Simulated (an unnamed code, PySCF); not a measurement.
Donors bound to In(H)3. All species are isolated molecules in the gas phase. One relaxed conformer stands for each flexible species; it need not be the lowest. Strings in code marks are SMILES. In the def2 sets, heavy atoms carry core potentials. Quantity: electronic binding energy of the ligand (relaxed singlet parts, no counterpoise or zero-point term). Level 1: PBE-D3(BJ)/def2-TZVP // PBE0-D4/def2-SVP (PySCF). Level 2: frozen-core CCSD(T)/def2-TZVPP // PBE0-D4/def2-SVP (unnamed code).

| case | level 1 (kcal/mol) | level 2 (kcal/mol) |
|---|---|---|
| NCH: [In(H)3(NCH)] | 10.4 | 11.0 |
| H2S: [In(H)3(H2S)] | 11.0 | 9.7 |
| H2O: [In(H)3(H2O)] | 12.7 | withheld |
| CH3CN: [In(H)3(CH3CN)] | 13.1 | 13.8 |
| O(CH3)2: [In(H)3(O(CH3)2)] | 13.7 | 16.1 |
| CH3OH: [In(H)3(CH3OH)] | 13.7 | 15.0 |
| S(CH3)2: [In(H)3(S(CH3)2)] | 17.6 | 17.0 |
| pyridine: [In(H)3(pyridine)] | 20.2 | 22.1 |

### Question
Fit level 2 = a + b·x to the 7 complete rows by least squares, with x = level 1 in kcal/mol. Give a, b and the rms residual, and predict the withheld value.

### Answer
Means of the 7 rows: x̄ = 14.243, ȳ = 14.957 kcal/mol. Σ(x − x̄)² = 73.937 and Σ(x − x̄)(y − ȳ) = 82.343, so b = 1.114 and a = ȳ − b·x̄ = -0.91 kcal/mol. The rms residual is 1.16 kcal/mol. At x = 12.7 the line gives 13.2 kcal/mol. The run for H2O: [In(H)3(H2O)] gave 12.8 kcal/mol, so the line is off by 0.4 kcal/mol, within twice the rms residual.

Codes: unnamed code, PySCF.
